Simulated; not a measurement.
# PO2 (phosphorus dioxide) at U-revPBE/STO-3G

What is the vertical ionisation energy of PO2 (phosphorus dioxide) at U-revPBE/STO-3G? 

The results are computed with an electronic-structure code.

41 further runs of the same task are left out: 9 that didn't finish, 32 set aside as unsound or not needed.

## (1) Starting point

PO2: 3 atoms, total charge 0, spin state doublet. SMILES: `[O]P=O`. The shape is that of a GFN2-xTB optimisation.

Bond lengths: O1–P2 1.464 Å, P2–O3 1.464 Å. Angles: O1–P2–O3 123.4°.

## (2) A single-point energy at U-revPBE/STO-3G

Input file molecule.yaml:

```yaml
crystal:
  periodic: [false, false, false]
  atoms:
    - {symbol: O, position_ang: [0.331710, 1.226310, 0.317670]}
    - {symbol: P, position_ang: [-0.403940, 0.077030, -0.212130]}
    - {symbol: O, position_ang: [0.072230, -1.303340, -0.105540]}
basis:
  gaussian: {orbitals: STO-3G}
hamiltonian: {xc: {name: revPBE}}
accuracy: high
magnetization: {spin_polarized: true, initial_magnetization: 1}
```

Command:

```bash
$ dft run molecule.yaml --threads 1 --pin off --max-ram 2610MiB --events-out events.jsonl --progress --plain --runs-dir runs
```

The log of the run:

```text
Warning: RAYON_NUM_THREADS=1 ignored (pool sized by the plan → 1); use --threads N
Functional definition: revPBE
  name "revPBE"
  parameter kappa = 1.245
  parameter beta = 0.06672455060314922
  exchange = pbe_x(kappa = kappa, mu = beta*pi^2/3)
  correlation = pbe_c(beta = beta)
336 factors; integrals over basis functions are off by at most 2.4e-8 eV
mean field evaluation 1: about -13208.4754 eV, gradient 3.0e1 eV
mean field evaluation 2: about -13196.5887 eV, gradient 4.8e1 eV
mean field evaluation 4: about -13215.0472 eV, gradient 1.0e0 eV
mean field evaluation 8: about -13215.0431 eV, gradient 7.9e-3 eV
mean field evaluation 16: about -13215.0431 eV, gradient 8.0e-8 eV
mean field -13215.04305713 eV, -485.6438748718 hartree, gradient 5.8e-8 eV, S^2 0.751499; 0 other end points of the search recorded, 0 dependent functions left out
reference -13215.04305840 eV, -485.6438749181 hartree; 16, 15 occupied and 3, 4 virtual orbitals, 336 factors
Total energy: -13215.04305840 eV, -485.6438749181 hartree
```

It took 1.2 s on 1 thread of Arm Neoverse V2, shared host; peak memory 0.11 GiB.

## (3) The singlet cation, same level

Input file job.yaml:

```yaml
crystal:
  periodic: [false, false, false]
  atoms:
    - {symbol: O, position_ang: [0.331710, 1.226310, 0.317670]}
    - {symbol: P, position_ang: [-0.403940, 0.077030, -0.212130]}
    - {symbol: O, position_ang: [0.072230, -1.303340, -0.105540]}
basis:
  gaussian: {orbitals: STO-3G}
total_charge: 1
hamiltonian: {xc: {name: revPBE}}
accuracy: high
```

Command:

```bash
$ dft run job.yaml --threads 1 --pin off --max-ram 2610MiB --events-out events.jsonl --progress --plain --runs-dir runs
```

The log of the run (excerpt; [...] marks lines left out):

```text
Warning: RAYON_NUM_THREADS=1 ignored (pool sized by the plan → 1); use --threads N
[... 6 set-up lines as earlier in the session ...]
336 factors; integrals over basis functions are off by at most 2.4e-8 eV
mean field evaluation 1: about -13188.3662 eV, gradient 7.1e1 eV
mean field evaluation 2: about -13154.3629 eV, gradient 1.0e2 eV
mean field evaluation 4: about -13207.3709 eV, gradient 8.9e0 eV
mean field evaluation 8: about -13207.5992 eV, gradient 6.3e-2 eV
mean field evaluation 16: about -13207.5837 eV, gradient 7.5e-6 eV
mean field evaluation 32: about -13207.5837 eV, gradient 7.9e-9 eV
mean field -13207.58373346 eV, -485.3697497829 hartree, gradient 5.7e-8 eV, S^2 0.000000; 1 other end points of the search recorded, 0 dependent functions left out
reference -13207.58373472 eV, -485.3697498290 hartree; 15, 15 occupied and 4, 4 virtual orbitals, 336 factors
Total energy: -13207.58373472 eV, -485.3697498290 hartree
```

Run time: 0.93 s. Hardware: 1 thread of Arm Neoverse V2, shared host.

## (4) Outcome

Level: U-revPBE/STO-3G.

```
                                          quantity          value
                         doublet PO2: total energy  -485.64387 Eh
                                 doublet PO2: ⟨S²⟩          0.751
                      singlet cation: total energy  -485.36975 Eh
vertical ionisation energy (to the singlet cation)       7.459 eV
```

**Reading.** The vertical ionisation energy comes to 7.46 eV (720 kJ/mol). Only the singlet of the ionised species was computed; a triplet could lie lower. In a minimal basis such a difference can be off by several eV, whatever the method.
